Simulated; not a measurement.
Job for the program: FCI/6-31G on H3Si (SMILES [SiH3]), 2S+1 = 2, a point of a bond scan (R = 2.595 Å).

Input:
```yaml
crystal:
  periodic: [false, false, false]
  atoms:
    - {symbol: Si, position_ang: [-0.00039066, 0.00003853, 0.08029000]}
    - {symbol: H, position_ang: [-1.00480145, 2.25424779, -0.72190692]}
    - {symbol: H, position_ang: [1.40562591, -0.14536868, -0.36778657]}
    - {symbol: H, position_ang: [-0.82581695, -1.14332879, -0.37816514]}
basis:
  gaussian:
    orbitals: 6-31G
magnetization: {spin_polarized: false, initial_magnetization: 1}
correlation: {method: fci, electrons: outside_noble_gas}
```

The log:

```
WARN dft: RAYON_NUM_THREADS=1 ignored (pool sized by the plan → 1); use --threads N
Functional definition: HF
integrals: 0.00 GiB planned
401 factors; integrals over basis functions are off by at most 5.0e-8 eV
mean field: 0.05 GiB planned
mean field evaluation 1: about -7902.9564 eV, gradient 7.3e0 eV
mean field evaluation 2: about -7902.9560 eV, gradient 7.3e0 eV
mean field evaluation 4: about -7903.4345 eV, gradient 1.1e0 eV
mean field evaluation 8: about -7903.4814 eV, gradient 1.3e-2 eV
mean field -7903.48143488 eV, -290.4475855598 hartree, gradient 5.0e-6 eV, S^2 0.750000; 0 other end points of the search recorded, 0 dependent functions left out
mean field evaluation 16: about -7903.5028 eV, gradient 2.4e0 eV
mean field evaluation 32: about -7904.2343 eV, gradient 2.0e-4 eV
unrestricted determinant -7904.23433001 eV, -290.4752539454 hartree, S^2 1.4839
5 core orbitals not correlated
reference -7903.48143488 eV, -290.4475855598 hartree; 4, 3 occupied and 10, 11 virtual orbitals, 401 factors
configuration interaction: 0.13 GiB planned
state -7906.29619020 eV, -290.5510259098 hartree
Total energy: -7906.29619020 eV, -290.5510259098 hartree
```

The calculation finished and met its thresholds.

Cost: very roughly 1.9 core-seconds.
